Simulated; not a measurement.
Input: A basis named .json is the Basis Set Exchange file of that set.

Input:
```yaml
crystal:
  periodic: [false, false, false]
  atoms:
    - {symbol: C, position_ang: [-1.12170049, -0.06477832, -0.00321981]}
    - {symbol: S, position_ang: [0.70892160, 0.04094030, 0.00203494]}
    - {symbol: H, position_ang: [-1.49834475, -0.72773810, -0.79531264]}
    - {symbol: H, position_ang: [-1.51919535, -0.45321230, 0.94541316]}
    - {symbol: H, position_ang: [-1.59500260, 0.91457557, -0.16334069]}
basis:
  gaussian:
    orbitals: def2-QZVPP.json
hamiltonian:
  xc: {name: PBE0}
total_charge: -1
```

**Question.** What final total energy does it print?

**Answer.** -437.96963 Eh (PBE0/def2-QZVPP). The basis has 217 functions.
